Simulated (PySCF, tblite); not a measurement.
# Si₃H₈: changes of charge

Aim: compute the changes of charge of Si₃H₈ (`[SiH3][SiH2][SiH3]`).

Programs: tblite 0.8.0 and PySCF 2.14.0, with routines of our own; each step states its level. All values are computed. Atoms count from 0.

## (1) The system as given

11 atoms, charge 0, multiplicity 1; geometry from: start built from the parent or by distance geometry.

## (2) Optimising the geometry with GFN2-xTB

Job settings and geometry (Å):

```
{"job": {"kind": "relax", "xc": "GFN2-xTB", "basis": "xTB"}, "charge": 0, "multiplicity": 1}
Si     1.751200     0.706500    -0.047300
Si     0.159600    -0.879800    -0.227200
Si    -1.852700    -0.031100     0.069900
H      3.047400     0.086700    -0.183300
H      1.536400     1.787400    -0.992400
H      1.534200     1.279900     1.305400
H      0.389300    -1.760600     0.958300
H      0.316500    -1.677500    -1.407700
H     -2.257900     0.831600    -1.053800
H     -1.800500     0.820400     1.280600
H     -2.812600    -1.158000     0.245600
```

The run is started by

```
> OMP_NUM_THREADS=1 python redox_run.py task.json out
```

The driver reads the jobs from task.json and runs them one after another.

Output:

```text
step      E/eV     max force
  0    -251.01266    1.759
  1    -251.08804    0.635
  2    -251.12251    0.408
  3    -251.14088    0.440
  4    -251.18345    0.699
  5    -251.22438    0.738
  6    -251.25303    0.489
  7    -251.26843    0.375
  8    -251.27928    0.271
  9    -251.28637    0.308
 10    -251.29169    0.234
 11    -251.29426    0.113
 12    -251.29575    0.105
 13    -251.29767    0.127
 14    -251.30022    0.151
 15    -251.30274    0.139
 16    -251.30440    0.119
 17    -251.30536    0.094
 18    -251.30618    0.095
 19    -251.30734    0.090
 20    -251.30884    0.132
 21    -251.31027    0.154
 22    -251.31120    0.111
 23    -251.31169    0.047
 24    -251.31197    0.045
 25    -251.31223    0.051
 26    -251.31254    0.073
 27    -251.31299    0.083
 28    -251.31364    0.090
 29    -251.31446    0.087
 30    -251.31511    0.062
 31    -251.31535    0.027
 32    -251.31541    0.025
 33    -251.31546    0.023
 34    -251.31554    0.028
 35    -251.31570    0.043
 36    -251.31593    0.050
 37    -251.31613    0.041
 38    -251.31624    0.027
 39    -251.31632    0.026
 40    -251.31643    0.046
 41    -251.31666    0.068
 42    -251.31702    0.078
 43    -251.31739    0.060
 44    -251.31757    0.026
 45    -251.31763    0.019
 46    -251.31766    0.021
 47    -251.31772    0.026
 48    -251.31780    0.029
 49    -251.31786    0.019
 50    -251.31788    0.005
```

Hardware: 1 thread of Arm Neoverse N1, shared host.

Relaxation path: (not every step is listed)

| step | energy from step 0 (eV) | largest force (eV/Å) |
| --- | --- | --- |
| 0 | 0.0000 | 1.7591 |
| 1 | -0.0754 | 0.6353 |
| 2 | -0.1098 | 0.4075 |
| 3 | -0.1282 | 0.4397 |
| 4 | -0.1708 | 0.6992 |
| 5 | -0.2117 | 0.7384 |
| 6 | -0.2404 | 0.4887 |
| 7 | -0.2558 | 0.3745 |
| 8 | -0.2666 | 0.2711 |
| 11 | -0.2816 | 0.1125 |
| 14 | -0.2876 | 0.1509 |
| 17 | -0.2927 | 0.0938 |
| 20 | -0.2962 | 0.1317 |
| 23 | -0.2990 | 0.0468 |
| 26 | -0.2999 | 0.0726 |
| 29 | -0.3018 | 0.0867 |
| 32 | -0.3028 | 0.0248 |
| 35 | -0.3030 | 0.0429 |
| 38 | -0.3036 | 0.0266 |
| 41 | -0.3040 | 0.0680 |
| 44 | -0.3049 | 0.0264 |
| 45 | -0.3050 | 0.0193 |
| 46 | -0.3050 | 0.0209 |
| 47 | -0.3051 | 0.0258 |
| 48 | -0.3051 | 0.0288 |
| 49 | -0.3052 | 0.0187 |
| 50 | -0.3052 | 0.0054 |

Distances of close pairs at the start and the end, largest changes first:

| bond | before (Å) | after (Å) | change (Å) |
| --- | --- | --- | --- |
| Si1–Si2 | 2.204 | 2.314 | +0.110 |
| Si0–Si1 | 2.254 | 2.314 | +0.060 |
| Si1–H7 | 1.433 | 1.474 | +0.041 |
| Si2–H10 | 1.491 | 1.465 | -0.026 |
| Si0–H3 | 1.443 | 1.465 | +0.022 |
| Si1–H6 | 1.495 | 1.474 | -0.021 |
| Si0–H5 | 1.485 | 1.466 | -0.019 |
| Si2–H9 | 1.481 | 1.466 | -0.015 |

The final coordinates are the input of the step that follows.

## (3) Harmonic vibrations with GFN2-xTB

Job settings and geometry (Å):

```
{"job": {"kind": "ir", "xc": "GFN2-xTB", "basis": "xTB"}, "charge": 0, "multiplicity": 1}
Si     1.859609     0.716302    -0.008986
Si     0.175215    -0.866112    -0.134044
Si    -1.986849    -0.073079     0.095683
H      3.209952     0.174957    -0.179351
H      1.702396     1.753145    -1.033037
H      1.855285     1.407568     1.283734
H      0.419665    -1.914151     0.872910
H      0.289435    -1.602953    -1.405418
H     -2.391553     0.741365    -1.053554
H     -2.118172     0.786174     1.276367
H     -3.004134    -1.117874     0.233768
```

Output:

```text
mode    cm-1     km/mol
  1      30.2      0.00
  2      35.0      0.00
  3      98.5      1.96
  4     319.1     49.85
  5     395.0     16.67
  6     404.7     12.06
  7     408.4     11.75
  8     458.0     15.83
  9     473.5     23.86
 10     504.3     17.67
 11     573.9      0.02
 12     622.9    828.06
 13     780.8    622.66
 14     791.7    422.78
 15     813.7     98.71
 16     821.5    158.86
 17     823.4     95.43
 18     832.4    243.96
 19     847.4     53.92
 20    2142.6    286.16
 21    2146.3    122.22
 22    2221.6     23.29
 23    2225.4     44.06
 24    2233.6    709.21
 25    2236.3    761.00
 26    2237.1    108.51
 27    2240.9    315.14
ZPE 165.792  H(298)-E 189.793  G(298)-E 82.628 kJ/mol  S 359.43 J/(mol K)
```

The strongest bands and the atoms that carry them (share of the mass-weighted mode):

```
cm⁻¹  km/mol                                atoms
 623   828.1           H6 37 %, H7 36 %, Si1 13 %
 781   622.7   H5 15 %, H4 15 %, H9 15 %, H8 14 %
 792   422.8  H10 14 %, H3 14 %, H8 12 %, H5 12 %
 832   244.0  H3 28 %, H10 27 %, H4 11 %, H9 10 %
2143   286.2                     H7 57 %, H6 37 %
2234   709.2                     H5 54 %, H9 40 %
2236   761.0                     H8 50 %, H4 38 %
2241   315.1                    H3 43 %, H10 41 %
```

## (4) Relaxing the molecule at PBE0-D3(BJ)/ma-def2-SVP

Settings changed since step 3:

```diff
@@ -1,2 +1,2 @@
-{"job": {"kind": "ir", "xc": "GFN2-xTB", "basis": "xTB"}, "charge": 0, "multiplicity": 1}
+{"job": {"xc": "PBE0", "basis": "ma-def2-SVP", "d3": "d3bj", "grid": 1, "kind": "geom"}, "charge": 0, "multiplicity": 1}
 Si     1.859609     0.716302    -0.008986
```

Output:

```text
step   0  E = -872.62286972  max force = 0.011684
step   1  E = -872.62763359  max force = 0.002049
step   2  E = -872.62780592  max force = 0.001030
step   3  E = -872.62786942  max force = 0.000190
step   4  E = -872.62789978  max force = 0.000246
step   5  E = -872.62791603  max force = 0.000181
step   6  E = -872.62792456  max force = 0.000067
optimisation converged
```

It took 33 s on 1 thread of Arm Neoverse N1, shared host; peak memory 0.43 GiB.

Relaxation path:

```csv
step,energy from step 0 (eV),largest force component (eV/Å)
0,0.0000,0.6008
1,-0.1296,0.1054
2,-0.1343,0.0530
3,-0.1360,0.0098
4,-0.1369,0.0126
5,-0.1373,0.0093
6,-0.1375,0.0034
```

Distances of close pairs at the start and the end, largest changes first:

| bond | before (Å) | after (Å) | change (Å) |
| --- | --- | --- | --- |
| Si1–Si2 | 2.314 | 2.345 | +0.031 |
| Si0–H3 | 1.465 | 1.495 | +0.030 |
| Si2–H10 | 1.465 | 1.495 | +0.030 |
| Si0–Si1 | 2.314 | 2.344 | +0.030 |
| Si2–H8 | 1.466 | 1.495 | +0.030 |
| Si0–H4 | 1.466 | 1.495 | +0.030 |
| Si0–H5 | 1.466 | 1.495 | +0.029 |
| Si2–H9 | 1.466 | 1.495 | +0.029 |

The next job starts from the end point, and lists it.

| at the end point | value |
| --- | --- |
| rotational constants (GHz, main isotopes) | 8.873, 2.034, 1.758 |
| dipole moment (D) | 0.12 |

## (5) Harmonic vibrations (Si₃H₈): PBE0-D3(BJ)/ma-def2-SVP

Job settings and geometry (Å):

```
{"job": {"xc": "PBE0", "basis": "ma-def2-SVP", "d3": "d3bj", "grid": 2, "kind": "hessian"}, "charge": 0, "multiplicity": 1}
Si     1.804451     0.731277    -0.032927
Si     0.195829    -0.973817    -0.068474
Si    -1.943970    -0.024351     0.070497
H      3.185254     0.184450    -0.205715
H      1.528476     1.703937    -1.134836
H      1.731354     1.457556     1.272245
H      0.417772    -1.903047     1.084703
H      0.317022    -1.759420    -1.337684
H     -2.164183     0.878327    -1.101196
H     -2.053263     0.785369     1.322985
H     -3.008851    -1.073740     0.079245
```

Output:

```text
coarse grid: 9832 points
cycle   1  E = -872.5171937773  dE = -3.674e-01  |g| = 1.092e-01  |ddm| = 2.795e+00
cycle   2  E = -872.5202620575  dE = -3.068e-03  |g| = 4.106e-02  |ddm| = 1.983e-01
cycle   3  E = -872.5208011035  dE = -5.390e-04  |g| = 1.858e-02  |ddm| = 8.891e-02
cycle   4  E = -872.5209445761  dE = -1.435e-04  |g| = 1.664e-03  |ddm| = 2.829e-02
cycle   5  E = -872.5209456159  dE = -1.040e-06  |g| = 4.869e-04  |ddm| = 3.669e-03
final grid: 78760 points
cycle   6  E = -872.6278742819  dE = -3.954e-06  |g| = 5.309e-04  |ddm| = 1.554e-02
cycle   7  E = -872.6278743530  dE = -7.109e-08  |g| = 3.126e-04  |ddm| = 1.879e-03
cycle   8  E = -872.6278743906  dE = -3.761e-08  |g| = 4.006e-05  |ddm| = 5.431e-04
cycle   9  E = -872.6278743911  dE = -5.718e-10  |g| = 1.598e-05  |ddm| = 9.725e-05
cycle  10  E = -872.6278743913  dE = -1.221e-10  |g| = 9.401e-07  |ddm| = 2.749e-05
cycle  11  E = -872.6278743913  dE = -7.276e-12  |g| = 3.670e-07  |ddm| = 2.402e-06
converged SCF energy = -872.6278743913

mode    cm-1
  1      82.5
  2      95.2
  3      97.5
  4     311.6
  5     393.8
  6     415.5
  7     430.1
  8     466.0
  9     562.5
 10     589.4
 11     702.4
 12     703.8
 13     860.3
 14     873.3
 15     911.1
 16     931.5
 17     932.7
 18     935.8
 19     939.4
 20    2204.7
 21    2213.6
 22    2217.0
 23    2221.4
 24    2228.8
 25    2230.8
 26    2232.3
 27    2234.2
ZPE 173.562  H(298)-E 195.909  G(298)-E 92.021 kJ/mol  S 348.44 J/(mol K)
```

It took 3.3 min on 1 thread of Arm Neoverse N1, shared host; peak memory 1.6 GiB.

Zero-point energy 173.56 kJ/mol (xTB gave 165.79).

## (6) Single point (Si3H8): wB97X-D3(BJ)/ma-def2-TZVP

Geometry: PBE0-D3(BJ)/ma-def2-SVP.

Settings changed since step 5:

```diff
@@ -1,2 +1,2 @@
-{"job": {"xc": "PBE0", "basis": "ma-def2-SVP", "d3": "d3bj", "grid": 2, "kind": "hessian"}, "charge": 0, "multiplicity": 1}
+{"job": {"kind": "sp", "xc": "wB97X", "basis": "ma-def2-TZVP", "d3": "d3bj", "grid": 2}, "charge": 0, "multiplicity": 1}
 Si     1.804451     0.731277    -0.032927
```

Output:

```text
coarse grid: 9832 points
cycle   1  E = -873.3727099240  dE = -4.615e-01  |g| = 2.220e-01  |ddm| = 2.236e+00
cycle   2  E = -873.3906956383  dE = -1.799e-02  |g| = 9.017e-02  |ddm| = 2.530e-01
cycle   3  E = -873.3927128591  dE = -2.017e-03  |g| = 2.430e-02  |ddm| = 9.150e-02
cycle   4  E = -873.3929970513  dE = -2.842e-04  |g| = 3.441e-03  |ddm| = 3.767e-02
cycle   5  E = -873.3930047697  dE = -7.718e-06  |g| = 9.398e-04  |ddm| = 6.484e-03
final grid: 78760 points
cycle   6  E = -873.3937225511  dE = -1.026e-05  |g| = 1.584e-03  |ddm| = 7.555e-03
cycle   7  E = -873.3937228839  dE = -3.328e-07  |g| = 4.726e-04  |ddm| = 1.578e-03
cycle   8  E = -873.3937229194  dE = -3.553e-08  |g| = 9.776e-05  |ddm| = 3.794e-04
cycle   9  E = -873.3937229271  dE = -7.622e-09  |g| = 2.198e-05  |ddm| = 2.751e-04
converged SCF energy = -873.3937229271
```

Wall time 14 s (1 thread of Arm Neoverse N1, shared host); peak memory 0.65 GiB.

Orbitals, density, ELF and potential are computed afterwards from the orbital file.

Frontier orbitals at wB97X/ma-def2-TZVP, with the share of their density that lies nearest to each atom:

| orbital | energy (eV) | lies on |
| --- | --- | --- |
| HOMO | -10.29 | Si1 32 %; Si0, Si2 about 18 % each; H3, H10 about 8 % each |
| LUMO | 1.01 | H3, H10 about 19 % each; 4 H atoms about 10 % each; H6, H7 about 8 % each |

ELF in a plane through or near 5 of the atoms.

Ten even steps from ' ' (0.00) to '@' (1.00):
```
                                                        
                                                        
                                                        
                                                        
                                                        
                ......            ......                
              ..::--::..        ..----::..              
            ....------::        ::------....            
      ..==**++--..##--::++----++..--##..--++**==..      
      **@@@@@@%%::**==++@@****@@++++==..%%@@@@@@**      
      %%@@@@@@@@==....@@@@----@@@@....==@@@@@@@@%%      
      %%@@@@@@@@%%++%%@@--++++==@@%%==@@@@@@@@@@%%      
      ==@@@@@@@@++::++**  ####  **++::++@@@@@@@@==      
        ==%%%%**..  ..::::..  ::::..  ..**%%%%==        
            ..        ..::----::..                      
                        ..::::..                        
                                                        
                                                        
                                                        
                                                        
```
The map spans 11.5 Å across and 8.9 Å up, centred on the molecule. Atoms in the plane (x, y in Å): Si0 (-1.9, 0.4), Si1 (0.0, -1.0), Si2 (1.9, 0.4), H3 (-3.2, -0.5), H10 (3.2, -0.5).

On the surface of density 0.002 e/bohr³ the electrostatic potential runs from 0.04 to 1.04 V.

## (7) Single point (Si3H8+ (doublet)): wB97X-D3(BJ)/ma-def2-TZVP

Geometry: PBE0-D3(BJ)/ma-def2-SVP, that of another charge or spin state.

Settings changed since step 6:

```diff
@@ -1,2 +1,2 @@
-{"job": {"kind": "sp", "xc": "wB97X", "basis": "ma-def2-TZVP", "d3": "d3bj", "grid": 2}, "charge": 0, "multiplicity": 1}
+{"job": {"kind": "sp", "xc": "wB97X", "basis": "ma-def2-TZVP", "d3": "d3bj", "grid": 2}, "charge": 1, "multiplicity": 2}
 Si     1.804451     0.731277    -0.032927
```

Output:

```text
final grid: 78760 points
cycle   1  E = -873.0178220133  dE = -2.894e-02  |g| = 9.761e-02  |ddm| = 3.386e-01
cycle   2  E = -873.0224924651  dE = -4.670e-03  |g| = 5.302e-02  |ddm| = 1.385e-01
cycle   3  E = -873.0237891586  dE = -1.297e-03  |g| = 5.943e-03  |ddm| = 4.006e-02
cycle   4  E = -873.0238599669  dE = -7.081e-05  |g| = 2.434e-03  |ddm| = 1.078e-02
cycle   5  E = -873.0238754903  dE = -1.552e-05  |g| = 6.020e-04  |ddm| = 5.852e-03
cycle   6  E = -873.0238765014  dE = -1.011e-06  |g| = 2.382e-04  |ddm| = 1.277e-03
cycle   7  E = -873.0238767075  dE = -2.061e-07  |g| = 1.029e-04  |ddm| = 5.766e-04
cycle   8  E = -873.0238767673  dE = -5.976e-08  |g| = 4.668e-05  |ddm| = 3.210e-04
cycle   9  E = -873.0238767806  dE = -1.328e-08  |g| = 1.974e-05  |ddm| = 1.678e-04
cycle  10  E = -873.0238767828  dE = -2.288e-09  |g| = 7.379e-06  |ddm| = 7.457e-05
converged SCF energy = -873.0238767828
```

Run time: 19 s. Hardware: 1 thread of Arm Neoverse N1, shared host; peak memory 0.7 GiB.

## (8) Geometry optimisation with GFN2-xTB

This step treats Si3H8+ (doublet).

Job settings and geometry (Å):

```
{"job": {"kind": "relax", "xc": "GFN2-xTB", "basis": "xTB"}, "charge": 1, "multiplicity": 2}
Si     1.820700     0.725200    -0.038200
Si     0.185100    -0.965200    -0.091500
Si    -1.926500    -0.032000     0.073700
H      3.182800     0.199100    -0.226300
H      1.525300     1.700100    -1.123500
H      1.720400     1.455800     1.263500
H      0.418200    -1.897200     1.073700
H      0.328500    -1.750400    -1.332700
H     -2.155200     0.871500    -1.102400
H     -2.062600     0.782700     1.328300
H     -3.015800    -1.077700     0.072400
```

Output:

```text
step      E/eV     max force
  0    -239.09350    2.200
  1    -239.23654    1.380
  2    -239.32636    0.311
  3    -239.33541    0.249
  4    -239.35497    0.209
  5    -239.35959    0.210
  6    -239.36315    0.179
  7    -239.36512    0.119
  8    -239.36699    0.141
  9    -239.36901    0.139
 10    -239.37130    0.142
 11    -239.37260    0.098
 12    -239.37316    0.064
 13    -239.37369    0.112
 14    -239.37472    0.167
 15    -239.37655    0.206
 16    -239.37885    0.184
 17    -239.38042    0.092
 18    -239.38098    0.043
 19    -239.38113    0.037
 20    -239.38130    0.041
 21    -239.38163    0.052
 22    -239.38210    0.056
 23    -239.38259    0.060
 24    -239.38291    0.043
 25    -239.38311    0.038
 26    -239.38328    0.052
 27    -239.38354    0.070
 28    -239.38400    0.089
 29    -239.38483    0.100
 30    -239.38609    0.094
 31    -239.38738    0.085
 32    -239.38803    0.047
 33    -239.38818    0.028
 34    -239.38827    0.025
 35    -239.38843    0.043
 36    -239.38865    0.056
 37    -239.38891    0.051
 38    -239.38904    0.025
 39    -239.38908    0.015
 40    -239.38910    0.011
 41    -239.38912    0.013
 42    -239.38914    0.012
 43    -239.38915    0.006
```

The steps of the relaxation: (not every step is listed)

```
step  energy from step 0 (eV)  largest force (eV/Å)
   0                   0.0000                2.2003
   1                  -0.1430                1.3804
   2                  -0.2329                0.3114
   3                  -0.2419                0.2487
   4                  -0.2615                0.2086
   5                  -0.2661                0.2097
   6                  -0.2696                0.1787
   7                  -0.2716                0.1194
   8                  -0.2735                0.1408
  11                  -0.2791                0.0981
  14                  -0.2812                0.1668
  17                  -0.2869                0.0924
  20                  -0.2878                0.0408
  23                  -0.2891                0.0598
  26                  -0.2898                0.0517
  29                  -0.2913                0.1005
  32                  -0.2945                0.0467
  35                  -0.2949                0.0433
  38                  -0.2955                0.0249
  39                  -0.2956                0.0152
  40                  -0.2956                0.0113
  41                  -0.2956                0.0128
  42                  -0.2956                0.0117
  43                  -0.2956                0.0057
```

Close pairs (by a distance rule), those that changed most:

```csv
bond,before (Å),after (Å),change (Å)
Si1–Si2,2.315,2.453,+0.139
Si0–Si1,2.353,2.452,+0.099
Si2–H10,1.510,1.456,-0.054
Si1–H6,1.510,1.465,-0.045
Si2–H9,1.502,1.460,-0.043
Si2–H8,1.501,1.459,-0.041
Si0–H5,1.496,1.460,-0.037
Si0–H4,1.488,1.460,-0.029
```

The final coordinates are the input of the step that follows.

## (9) Infrared spectrum with GFN2-xTB

Job settings and geometry (Å):

```
{"job": {"kind": "ir", "xc": "GFN2-xTB", "basis": "xTB"}, "charge": 1, "multiplicity": 2}
Si     1.746182     0.829214    -0.029340
Si     0.223200    -1.091004    -0.085427
Si    -1.925716     0.081819     0.072551
H      3.063987     0.234482    -0.204704
H      1.331122     1.685843    -1.136028
H      1.542765     1.439644     1.280683
H      0.447306    -2.038394     1.009055
H      0.346993    -1.904232    -1.297182
H     -1.981509     0.935216    -1.110103
H     -1.863194     0.830568     1.323815
H     -2.910396    -0.991275     0.073597
```

Output:

```text
mode    cm-1     km/mol
  1      25.3      0.01
  2      47.7      0.02
  3      88.0      0.94
  4     184.2     83.81
  5     270.6      0.01
  6     287.0     25.12
  7     292.7      0.46
  8     365.8     24.09
  9     375.3      5.17
 10     379.9      7.19
 11     393.6      0.26
 12     413.1      6.56
 13     676.8    877.53
 14     718.3    230.99
 15     722.0    179.31
 16     723.6      1.57
 17     734.6    346.47
 18     740.2    254.93
 19     816.5    109.37
 20    2250.0    131.81
 21    2264.3     52.50
 22    2293.3     10.07
 23    2300.6     54.39
 24    2309.3      1.47
 25    2320.4    552.62
 26    2334.0    135.54
 27    2338.3    222.27
ZPE 159.494  H(298)-E 187.062  G(298)-E 71.371 kJ/mol  S 388.03 J/(mol K)
```

Hardware: 1 thread of Arm Neoverse N1, shared host.

Which atoms move in the most intense modes:

| cm⁻¹ | km/mol | atoms |
| --- | --- | --- |
| 677 | 877.5 | H8 16 %, H9 16 %, H4 16 %, H5 16 % |
| 718 | 231.0 | H10 16 %, H9 15 %, H3 15 %, H4 13 % |
| 722 | 179.3 | H9 24 %, H8 23 %, H5 22 %, H4 20 % |
| 735 | 346.5 | H5 26 %, H4 25 %, H8 24 %, H9 20 % |
| 740 | 254.9 | H3 30 %, H10 30 % |
| 2320 | 552.6 | H8 25 %, H9 25 %, H5 22 %, H4 19 % |
| 2334 | 135.5 | H10 47 %, H3 46 % |
| 2338 | 222.3 | H3 43 %, H10 42 % |

## (10) Geometry optimisation at PBE0-D3(BJ)/ma-def2-SVP

This step treats Si3H8+ (doublet).

Settings changed since step 9:

```diff
@@ -1,2 +1,2 @@
-{"job": {"kind": "ir", "xc": "GFN2-xTB", "basis": "xTB"}, "charge": 1, "multiplicity": 2}
+{"job": {"xc": "PBE0", "basis": "ma-def2-SVP", "d3": "d3bj", "grid": 1, "kind": "geom"}, "charge": 1, "multiplicity": 2}
 Si     1.746182     0.829214    -0.029340
```

Output:

```text
step   0  E = -872.28095860  max force = 0.014602
step   1  E = -872.28800242  max force = 0.009726
step   2  E = -872.29009596  max force = 0.003595
step   3  E = -872.29021700  max force = 0.000624
step   4  E = -872.29023371  max force = 0.000260
step   5  E = -872.29023948  max force = 0.000173
optimisation converged
```

Wall time 47 s (1 thread of Arm Neoverse N1, shared host); peak memory 0.44 GiB.

The steps of the relaxation:

| step | energy from step 0 (eV) | largest force component (eV/Å) |
| --- | --- | --- |
| 0 | 0.0000 | 0.7509 |
| 1 | -0.1917 | 0.5001 |
| 2 | -0.2486 | 0.1849 |
| 3 | -0.2519 | 0.0321 |
| 4 | -0.2524 | 0.0134 |
| 5 | -0.2525 | 0.0089 |

Close pairs (by a distance rule), those that changed most:

```
   bond  before (Å)  after (Å)  change (Å)
 Si0–H3       1.456      1.496      +0.039
Si2–H10       1.456      1.496      +0.039
 Si2–H9       1.460      1.483      +0.023
 Si2–H8       1.459      1.482      +0.023
 Si0–H5       1.460      1.482      +0.023
 Si0–H4       1.460      1.482      +0.023
 Si1–H7       1.465      1.486      +0.021
 Si1–H6       1.465      1.486      +0.021
```

The final coordinates are the input of the step that follows.

| at the end point | value |
| --- | --- |
| point group (found at 0.08 Å tolerance) | C2 |
| rotational constants (GHz, main isotopes) | 6.033, 2.568, 1.932 |
| ⟨S²⟩ | 0.755 |

[end of part 1 of 4]
